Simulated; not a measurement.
Bulk modulus B0 (GPa) of solids drawn from the class of intermetallic compounds, at two levels: PBE (plane waves, PAW), and PBEsol (plane waves, PAW).

```
solid                    PBE  PBEsol  shift (%)
----------------------  ----  ------  ---------
B20 (FeSi-type) FeGe     158     185      +17.1
L1₂ (Cu3Au-type) Al3Sc  86.6    91.7       +5.9
CsCl-type CuZn           115     137      +19.1
fluorite PtAl2           129     139       +7.8
L1₀ (CuAu-type) FePt     201     232      +15.4
antifluorite Mg2Sn      40.4    43.7       +8.2
```

The shifts run from +5.9 % to +19.1 %, with a median of +11.8 %.

Over all 6 rows PBEsol is the larger in 6.

The program's runs of these crystals have no spin polarisation, but for B20 (FeSi-type) FeGe, L1₀ (CuAu-type) FePt.

Density-functional runs with spin start from parallel moments for B20 (FeSi-type) FeGe, parallel moments for L1₀ (CuAu-type) FePt.

Spin–orbit coupling is left out, also for the solids with elements from indium on (fluorite PtAl2, L1₀ (CuAu-type) FePt, antifluorite Mg2Sn); its size isn't shown.

Each level is taken at its own relaxed cell. Caveats: the gap of the solid is closed in this run (antifluorite Mg2Sn). The program's density-functional and Hartree–Fock values are scalar-relativistic unless marked +SOC, with PAW data made under PBE.
